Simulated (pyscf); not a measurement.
Elementary routes open to `[C-]#[N+][CH3]` in the gas phase (singlet surface):
A. `[CH3][C]#[N]` (C–N broken; C–C formed)
B. `[CH]1=[N][CH2]1` (C–H broken; C–C, C–H formed)

Optimised with ωB97X-D3(BJ)/def2-SVP in PySCF. Correlated levels are frozen-core, on RHF or UHF. ΔMP2 is the change of the MP2 total energy from the triple- to the quadruple-zeta basis.

Rank the routes by free-energy barrier at 600 K, lowest first, for CCSD(T)/def2-TZVPP + ΔMP2(QZVPP) energies (ideal gas, 1 atm, RRHO with modes under 100 cm⁻¹ raised to 100, one conformer, R ln 2 for rigid chiral ones).

A (154.2 kJ/mol), B (268.6 kJ/mol)

Route A is the fastest of these, ahead of the next by 114.4 kJ/mol. The most stable products are those of A (ΔG = -100.0 kJ/mol), so kinetics and thermodynamics agree. At 1200 K A is still the fastest. Only these routes are compared; each barrier is that of the saddle found, and lower ones may exist. The CCSD(T) − MP2 part came from the unnamed code, without density fitting, on the same reference.
